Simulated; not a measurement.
Input for the program: R-B2PLYP/def2-TZVPP on C2H6OS (SMILES CS(C)=O).

Input:
```yaml
crystal:
  periodic: [false, false, false]
  atoms:
    - {symbol: C, position_ang: [-1.36442589, 0.12018337, -0.06648577]}
    - {symbol: S, position_ang: [0.14351483, -0.27868085, -0.99834429]}
    - {symbol: C, position_ang: [1.31589356, 0.26788032, 0.27765206]}
    - {symbol: O, position_ang: [0.23211797, -1.76369041, -1.05101626]}
    - {symbol: H, position_ang: [-2.20392510, -0.20894811, -0.67610425]}
    - {symbol: H, position_ang: [-1.35292521, -0.42540859, 0.87703502]}
    - {symbol: H, position_ang: [-1.42449530, 1.19606155, 0.09973233]}
    - {symbol: H, position_ang: [2.31215745, 0.03816183, -0.09576333]}
    - {symbol: H, position_ang: [1.21690460, 1.34185151, 0.43732702]}
    - {symbol: H, position_ang: [1.12518307, -0.28741062, 1.19596748]}
basis:
  gaussian:
    orbitals: def2-TZVPP
hamiltonian:
  xc: {name: B2PLYP}
magnetization: {spin_polarized: false}
correlation: {electrons: outside_noble_gas}
scf: {lower_state_search: off}
```

It printed:

```
WARN dft: RAYON_NUM_THREADS=1 ignored (pool sized by the plan → 1); use --threads N
Functional definition: B2PLYP
these checks for a lower state are left out or cut short: stability, starts, cluster_reference, orbital_swaps, neighbouring_geometries, increment
integrals: 0.43 GiB planned
1286 factors; integrals over basis functions are off by at most 1.0e-3 eV
mean field: 1.01 GiB planned
mean field evaluation 1: about -15034.7102 eV, gradient 6.1e1 eV
mean field evaluation 2: about -15034.8616 eV, gradient 6.1e1 eV
mean field evaluation 4: about -15041.4817 eV, gradient 1.4e1 eV
mean field evaluation 8: about -15041.8354 eV, gradient 7.0e-1 eV
mean field evaluation 16: about -15041.8364 eV, gradient 1.2e-4 eV
mean field -15041.83642973 eV, -552.7772930696 hartree, gradient 1.9e-6 eV, S^2 0.000000; 0 other end points of the search recorded, 0 dependent functions left out
8 core orbitals not correlated
reference -15041.83659013 eV, -552.7772989643 hartree; 13, 13 occupied and 198, 198 virtual orbitals, 1286 factors
second order -25.92202984 eV of doubles, -0.00000000 eV of singles
Total energy: -15048.83553819 eV, -553.0345055614 hartree
Checks for a lower state left out: stability, starts, cluster_reference, orbital_swaps, neighbouring_geometries, increment
```

The run converged.

Cost: very roughly 6 core-seconds.
